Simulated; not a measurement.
Input file for the program: R-CCSD(T)/aug-cc-pVTZ on CH4 (SMILES C).

Input:
```yaml
crystal:
  periodic: [false, false, false]
  atoms:
    - {symbol: C, position_ang: [-0.00182097, 0.15339265, 0.24147664]}
    - {symbol: H, position_ang: [-0.92165666, -0.32997903, 0.56776803]}
    - {symbol: H, position_ang: [0.85327762, -0.44232511, 0.55804959]}
    - {symbol: H, position_ang: [-0.00231193, 0.23943448, -0.84429439]}
    - {symbol: H, position_ang: [0.06360676, 1.14630159, 0.68426268]}
basis:
  gaussian:
    orbitals: aug-cc-pVTZ
magnetization: {spin_polarized: false}
correlation: {method: ccsd_t, electrons: outside_noble_gas}
scf: {lower_state_search: off}
```

Program output:

```
WARN dft: RAYON_NUM_THREADS=1 ignored (pool sized by the plan → 1); use --threads N
Functional definition: HF
these checks for a lower state are left out or cut short: stability, starts, cluster_reference, orbital_swaps, neighbouring_geometries, increment
integrals: 0.28 GiB planned
757 factors; integrals over basis functions are off by at most 1.0e-3 eV
mean field: 0.20 GiB planned
mean field evaluation 1: about -1092.8180 eV, gradient 2.5e1 eV
mean field evaluation 2: about -1092.8180 eV, gradient 2.5e1 eV
mean field evaluation 4: about -1094.2546 eV, gradient 1.5e0 eV
mean field evaluation 8: about -1094.2670 eV, gradient 2.2e-4 eV
mean field -1094.26697448 eV, -40.2135695912 hartree, gradient 3.6e-7 eV, S^2 0.000000; 0 other end points of the search recorded, 0 dependent functions left out
1 core orbitals not correlated
reference -1094.26697448 eV, -40.2135695912 hartree; 4, 4 occupied and 133, 133 virtual orbitals, 757 factors
second order -5.46585489 eV of doubles, -0.00000000 eV of singles
coupled cluster: 0.71 GiB planned
cycle   1  -5.84637984 eV  change   -3.8e-1 eV  update   4.3e-2
cycle   2  -5.99245988 eV  change   -1.5e-1 eV  update   1.2e-2
cycle   3  -6.00862048 eV  change   -1.6e-2 eV  update   3.6e-3
cycle   4  -6.00834369 eV  change    2.8e-4 eV  update   8.3e-4
cycle   5  -6.00836053 eV  change   -1.7e-5 eV  update   1.9e-4
cycle   6  -6.00838107 eV  change   -2.1e-5 eV  update   5.6e-5
cycle   7  -6.00838638 eV  change   -5.3e-6 eV  update   1.2e-5
cycle   8  -6.00839098 eV  change   -4.6e-6 eV  update   3.0e-6
perturbative correction -0.17838376 eV, -0.0065554824 hartree
Total energy: -1100.45374922 eV, -40.4409293694 hartree
Checks for a lower state left out: stability, starts, cluster_reference, orbital_swaps, neighbouring_geometries, increment
```

The run converged.

Cost: very roughly 9 core-seconds.
